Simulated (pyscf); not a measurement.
Thermochemistry of product channels of H₃C–InH₂ + silanol (HO–SiH₃) on the singlet surface, in kcal/mol, from ωB97M-D3(BJ)/def2-TZVP energies (ideal gas, 1 atm, RRHO with modes under 100 cm⁻¹ raised to 100, one conformer). Single points on ωB97X-D3(BJ)/def2-SVP structures (PySCF, gas phase).

| products | ΔE | ΔH(298 K) |
|---|---|---|
| methane (CH₄) + H₃Si–O–InH₂ | [?] | -20.6 |
| H₃C–InH–O–SiH₃ + hydrogen (H₂) | [?] | -11.9 |

Task: Fill in the missing entries.

Result: 
- methane (CH₄) + H₃Si–O–InH₂, ΔE: -21.3
- H₃C–InH–O–SiH₃ + hydrogen (H₂), ΔE: -10.3

These are energies of the channels, which say nothing of barriers. Elements past Kr carry the def2 core potentials, without spin-orbit coupling.
